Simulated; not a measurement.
Program: an electronic-structure code.

The input (input.yaml):

```yaml
crystal:
  periodic: [false, false, false]
  atoms:
    - { symbol: Cl, position_ang: [0.12201, 1.223979, -3.278435] }
    - { symbol: H, position_ang: [0.001632, -0.01507, -2.900422] }
    - { symbol: C, position_ang: [1.293689, -0.009348, 0.527325] }
    - { symbol: C, position_ang: [-0.071166, -0.715671, 0.656589] }
    - { symbol: C, position_ang: [-1.271337, 0.242839, 0.524894] }
    - { symbol: H, position_ang: [1.419148, 0.769298, 1.30945] }
    - { symbol: H, position_ang: [1.392963, 0.494336, -0.456935] }
    - { symbol: H, position_ang: [2.136923, -0.723291, 0.6295] }
    - { symbol: H, position_ang: [-0.149154, -1.513426, -0.117243] }
    - { symbol: H, position_ang: [-0.124305, -1.246812, 1.632831] }
    - { symbol: H, position_ang: [-2.237747, -0.294, 0.62281] }
    - { symbol: H, position_ang: [-1.267515, 0.7573, -0.458822] }
    - { symbol: H, position_ang: [-1.245241, 1.029766, 1.308559] }
magnetization:
  spin_polarized: true
  initial_magnetization: 1
basis:
  gaussian: { orbitals: def2-SVP }
hamiltonian:
  xc: blyp
md:
  timestep: 0.5
  n_steps: 25
  ensemble: nvt_langevin
  temperature: 500.0
  initial_velocities: maxwell_boltzmann
  seed: 752049
  friction: 0.001
```

Run as:

```bash
$ dft run input.yaml --threads 2 --pin off --max-ram 3072MiB --backend cpu --events-out ev --progress --plain --runs-dir out
```

**Question.** What happens when this is run?

**Answer.** The program refused the input.

```
Error: a molecule whose nuclei and cores have a total charge of 44 cannot have a net charge of 0 together with 1 unpaired electrons
```

Run time: the BLYP/def2-SVP dynamics run behind this (13 atoms in its input) lasted 0.04 s of wall time on 2 threads of Arm Neoverse N1. The host was shared with other jobs. The program was a development build.
